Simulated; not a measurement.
One change: `FCC1(F)CC1` becomes `FC1CC1`.

PBE0-D4/def2-TZVP geometries, multiplicity 1. Each molecule was computed in one conformer, which needn't be the lowest.

| property | `FCC1(F)CC1` |
| --- | --- |
| size of the dipole moment (B3LYP/def2-TZVPP) / D | 0.29 |
| LUMO energy (PBE0/def2-TZVPP) / eV | 1.45 |
| HOMO energy (ωB97M-V/def2-TZVPP) / eV | -10.49 |
| HOMO–LUMO gap (PBE/def2-TZVPP) / eV | 7.10 |
| HOMO–LUMO gap (PBE0/def2-TZVPP) / eV | 9.63 |
| HOMO energy (PBE/def2-TZVPP) / eV | -6.73 |

Task: Give the same properties after the change, and the shifts. (Best estimate.)

Result: The calculation gave: 
```csv
property,`FC1CC1`,shift
size of the dipole moment (B3LYP/def2-TZVPP) / D,1.72,1.43
LUMO energy (PBE0/def2-TZVPP) / eV,1.58,0.13
HOMO energy (ωB97M-V/def2-TZVPP) / eV,-10.56,-0.07
HOMO–LUMO gap (PBE/def2-TZVPP) / eV,7.40,0.30
HOMO–LUMO gap (PBE0/def2-TZVPP) / eV,9.78,0.15
HOMO energy (PBE/def2-TZVPP) / eV,-6.71,0.02
```

Dipoles are sizes alone; their direction can turn.

B3LYP here is the variant with VWN-RPA as its local correlation; programs differ in this.

Positive LUMOs are unbound, so they and the gaps depend on the basis.

Wall-clock times of runs on species here (9 to 12 atoms): PBE0-D4/def2-TZVPP single point (2 runs), 2.4 to 2.6 s each on 2 to 4 threads; PBE0-D4/def2-TZVP vibrational analysis, 61 s on 2 threads. The processor was Arm Neoverse V2 (where recorded). Some hosts were shared, so the times are rough. The program was a development build.
